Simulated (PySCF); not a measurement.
Gas-phase reaction: Si + 2 C4H8 (1-butene) = Si(CH3)4 + 2 C2H2 (acetylene)

Computed with PySCF (xtb for GFN2) and rigid-rotor harmonic-oscillator thermochemistry at 1 bar. 'Table' is the NASA 1993 thermochemical table (part measured, part estimated). After a fit of one offset per element over all species, the range-separated, M06-2X, PBE0/def2-QZVP and CCSD(T)/def2-TZVPP enthalpies, where run, lie to one side of the table for Si(CH3)4 (+62 kJ/mol): a fault of the table's entry, another state or a shared error of the levels is possible; this was not checked at source. S°(298 K) at PBE0/def2-TZVP differs from the NASA 1993 table for C4H8 (1-butene) (-15 J/mol/K); whether the harmonic model or the table's entry is off was not settled. † marks an energy on the PBE0/def2-TZVP geometry and frequencies; other levels use their own. CCSD(T) freezes the core. 6-31G* has spherical d functions here. Open shells (unrestricted): Si (multiplicity 3, electronic degeneracy 9); the rest are closed-shell singlets. GFN2 has no spin-polarisation term. Spin-orbit splitting is ignored; it lowers the true energy and changes the entropy of Si. B3LYP is the form with VWN-RPA correlation. For this reaction the table lies outside the span of B3LYP, M06-2X, MP2, r2SCAN, ωB97M-V, ωB97X-V in their largest bases here; which side is off was not settled. CCSD(T) isn't extrapolated to the basis-set limit. The harmonic model lacks anharmonicity and excited electronic states, which grow with temperature; levels with a mode under 35 cm⁻¹ are left out. Internal rotation in C4H8 (1-butene), Si(CH3)4 is treated as a harmonic vibration of one conformer, which makes the entropy rough. The table's entry may be an old estimate for Si(CH3)4 (not checked at source).

log10 K (1 bar standard state):

```tsv
T (K)	table	B3LYP/6-31G*	CCSD(T)/def2-SVP†	GFN2-xTB	HF/6-31G*	M06-2X/def2-TZVP†
500	28.3	12.4	12.5	9.6	5.8	22.0
1400	10.2	5.9	5.8	5.1	3.2	9.2
1600	8.9	5.5	5.4	4.8	3.0	8.3
1800	8.0	5.1	5.0	4.6	2.9	7.7
2500	5.8	4.4	4.3	4.1	2.7	6.2
```
Ten kJ in ΔG° is worth 1.04 decades in K at 500 K and 0.21 at 2500 K.
